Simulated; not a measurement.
Reaction (substitution at a C–C bond): `FCCOCF` + `O=CO` → `O=COCF` + `COCF`

Calculated with an electronic-structure code (gas phase, PBE0-D4/def2-TZVP geometries, no zero-point term in ΔE). CCSD(T)/CBS is the MP2 limit (def2-TZVPP, def2-QZVPP) plus CCSD(T) − MP2 in def2-TZVPP, frozen cores. This one scheme is used for every species. Functionals use def2-TZVPP. B3LYP here is the variant with VWN-RPA as its local correlation; programs differ in this. One conformer a species, not always the lowest.

Task: Is it downhill or uphill in electronic energy at CCSD(T)/CBS, and by how much? (Estimate.)

Result: Computed: Uphill: ΔE = +0.36 eV.

Task: What do these levels give: PBE-D4, PBE0-D4, B3LYP-D4, ωB97M-V, B2PLYP, r2SCAN, PBE0, HF/def2-TZVPP, MP2/def2-TZVPP, SCS-MP2/def2-TZVPP, CCSD/def2-TZVPP, CCSD/CBS(def2)? (Estimate.)

Result: The calculation gave: PBE-D4 0.34, PBE0-D4 0.36, B3LYP-D4 0.32, ωB97M-V 0.35, B2PLYP 0.32, r2SCAN 0.32, PBE0 0.35, HF/def2-TZVPP 0.28, MP2/def2-TZVPP 0.35, SCS-MP2/def2-TZVPP 0.32, CCSD/def2-TZVPP 0.33, CCSD/CBS(def2) 0.36 eV.

Largest T1 diagnostic among the species: 0.016.

In def2-TZVPP, CCSD(T) changes the Hartree–Fock value by +0.04 eV (the triples alone add −0.01 eV) and MP2 changes it by +0.07 eV.

Wall times of runs on species here (5 to 12 atoms): PBE-D4/def2-TZVPP single point (4 runs), 1.3 to 2.9 s each on 2 to 4 threads; CCSD(T)/def2-QZVPP single point (2 runs), 16 s to 8 min each on 2 threads, plus one NVIDIA H100 GPU for one of the runs. They ran on various AMD EPYC, Arm Neoverse and Intel Xeon processors. The hosts and some GPUs were shared, and the program was a development build.
